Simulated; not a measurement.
Breaking the H1–H2 bond in H2 (multiplicity 1 held). Energies count from the point at 0.744 Å.


R- and RO- levels are restricted; in cc, def2 and unpolarised 6-31G sets they are followed outwards from rest. Active spaces are followed from rest. Levels need not reach the same state.

Codes used: unnamed code (Gaussian orbitals). Values without a source in brackets are computed.

Predict the energy at R = 2.976 Å from R-HF/cc-pVTZ.

787 kJ/mol

What energy at R = 2.976 Å does FIC-MRCISD on CASSCF(2,2)/cc-pVTZ give?

450 kJ/mol

What energy at R = 2.976 Å does R-MP2/cc-pVTZ give?

620 kJ/mol

Doubts at one or more of the structures used: a restricted determinant that unrestricted orbitals would lower (R-HF/cc-pVTZ, R-MP2/cc-pVTZ).

The program is a first-principles code.
